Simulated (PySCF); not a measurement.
Isomers of C3H5FS, one conformer each. Theory: core-valence-separated Tamm–Dancoff BHandHLYP/aug-pcX-1 (pcseg-1 on H, def2-SVPD on S) in PySCF, non-relativistic, gas phase, PBE0-D3(BJ)/def2-SVP geometry. BHandHLYP without relativity tends to put these K edges a few eV too low, so spacings mean more than positions.

P. `CS/C=C\F`
Q. `C[C@@]1(F)CS1`

Main lines, eV (oscillator strength):
1. C K: 284.5 (0.054), 285.8 (0.012), 286.0 (0.013), 286.5 (0.030), 286.8 (0.062); F K: 685.7 (0.030), 686.8 (0.004), 687.0 (0.008), 687.7 (0.006)
2. C K: 283.8 (0.061), 285.0 (0.067), 285.4 (0.046), 286.1 (0.036), 286.3 (0.016); F K: 686.2 (0.030), 687.4 (0.016)
Listed: the first five lines at most of each edge with a tenth or more of its strongest line's intensity; roots within 0.03 eV on the same or equivalent atoms are summed. Only the lowest roots were sought, and the top ones are left out.

Q: Which spectrum belongs to which isomer?

A: 1 = Q, 2 = P.
- P: first C line listed at 283.8 eV, hole on the alkene CH carbon (1s→π*); first F line listed at 686.2 eV, hole on the vinyl fluorine.
- Q: first C line listed at 284.5 eV, hole on the sp3 carbon bound to sulfur; first F line listed at 685.7 eV, hole on the alkyl fluorine.

Q: What are the ground-state energies of the isomers at BHandHLYP/aug-pcX-1 (pcseg-1 on H, def2-SVPD on S), relative to the lowest?

A: P 36.2, Q 0.0 kJ/mol (electronic energies on these geometries, no dispersion or zero-point terms).

Of two timed runs behind this (inputs of 10 atoms), the shorter needed 9 s of wall time and the longer 15 s, on one thread of Arm Neoverse V1 (where recorded). Some hosts were shared, so the times are rough.
